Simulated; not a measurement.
System: BO2, charge 0, multiplicity 2. SMILES: B(=O)[O]
Geometry: optimised at B3LYP-D3(BJ)/def2-TZVP.

Wanted: enthalpy of formation at 298 K, in kcal/mol. Terms: dispersion terms only where a functional's name holds one; spin-orbit terms left out; non-relativistic; six Cartesian d functions in 6-31G* and its kin unless marked 5d; UHF or UKS for open shells. Ab initio and DFT rows: single points at B3LYP-D3(BJ) geometries, with unscaled harmonic terms from B3LYP/6-31G* at its own minima, enthalpies of formation by atomisation with measured atoms. A UHF reference is markedly spin-contaminated in at least one set, which strains HF and MP2.

```
species  coefficient  E at HF/6-31G*, Eh  E at wB97M-V/def2-TZVPD, Eh  H(298 K) - E, kcal/mol
-------  -----------  ---------------------------  ------------------------------------  ----------------------
[O]B=O            +1                   -174.43088                            -175.32561                    7.42
B atom            -1                    -24.52204                             -24.64968                       -
O atom            -2                    -74.78393                             -75.07806                       -
```

The atoms take no thermal term, since their enthalpies of formation at 0 K are used: the result is the sum of coefficient times E, plus the molecule's thermal term, plus number times (enthalpy of formation minus H(298) - H(0)) over the atoms. Measured values of the atoms (G2/97 table in ASE), kcal/mol:

| atom | number | enthalpy of formation of the gas at 0 K | H(298) - H(0) of the element's standard state |
|---|---|---|---|
| B | 1 | 136.20 | 0.29 |
| O | 2 | 58.99 | 1.04 |

 1 Eh = 627.5095 kcal/mol.

Q: Work the quantity out at each level.

A: 
- HF/6-31G*: the sum of coefficient times E is -0.34098 Eh, or -213.97 kcal/mol; the thermal terms add 7.42; the atoms' measured terms add 251.81. Result: 45.3 kcal/mol.
- wB97M-V/def2-TZVPD: the sum of coefficient times E is -0.51981 Eh, or -326.19 kcal/mol; the thermal terms add 7.42; the atoms' measured terms add 251.81. Result: -67.0 kcal/mol.
